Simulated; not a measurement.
A run for the program: R-B3LYP/def2-TZVPPD on C4H8 (a complex). Files ending in .json are basis or fitting sets from the Basis Set Exchange.

Input:
```yaml
crystal:
  periodic: [false, false, false]
  atoms:
    - {symbol: C, position_ang: [0.72255759, 0.10536951, 0.54328835]}
    - {symbol: C, position_ang: [-0.56149168, -0.21801594, 0.49865039]}
    - {symbol: H, position_ang: [1.31211242, 0.21835379, -0.35854265]}
    - {symbol: H, position_ang: [1.23772250, 0.27087242, 1.48170338]}
    - {symbol: H, position_ang: [-1.15372802, -0.33155841, 1.39853380]}
    - {symbol: H, position_ang: [-1.07401047, -0.38261182, -0.44149369]}
    - {symbol: C, position_ang: [-0.24146185, 0.69802587, 4.25289228]}
    - {symbol: C, position_ang: [0.08124470, -0.58591553, 4.30494572]}
    - {symbol: H, position_ang: [-0.34138037, 1.22423195, 3.31133111]}
    - {symbol: H, position_ang: [-0.41927281, 1.27647813, 5.15146124]}
    - {symbol: H, position_ang: [0.18037240, -1.10947692, 5.24818696]}
    - {symbol: H, position_ang: [0.25949804, -1.16705123, 3.40831542]}
basis:
  gaussian:
    orbitals: def2-TZVPPD.json
hamiltonian:
  xc: {name: B3LYP}
scf: {lower_state_search: off}
```

The log:

```
WARN dft: RAYON_NUM_THREADS=2 ignored (pool sized by the plan → 2); use --threads N
Functional definition: B3LYP
these checks for a lower state are left out or cut short: stability, starts, cluster_reference, orbital_swaps, neighbouring_geometries, increment
integrals: 0.16 GiB planned
1168 factors; their error is unknown
mean field: 1.73 GiB planned
mean field evaluation 1: about -4267.3889 eV, gradient 7.0e1 eV
mean field evaluation 2: about -4262.2371 eV, gradient 8.0e1 eV
mean field evaluation 4: about -4279.0157 eV, gradient 7.1e-1 eV
mean field evaluation 8: about -4279.0019 eV, gradient 6.8e-1 eV
mean field evaluation 16: about -4279.0025 eV, gradient 5.7e-6 eV
mean field -4279.00251973 eV, -157.2504421880 hartree, gradient 3.0e-6 eV, S^2 0.000000; 0 other end points of the search recorded, 0 dependent functions left out
reference -4279.00280900 eV, -157.2504528184 hartree; 16, 16 occupied and 268, 268 virtual orbitals, 1168 factors
Total energy: -4279.00280900 eV, -157.2504528184 hartree
Checks for a lower state left out: stability, starts, cluster_reference, orbital_swaps, neighbouring_geometries, increment
```

The calculation finished and met its thresholds.

Cost: roughly 4 core-seconds.
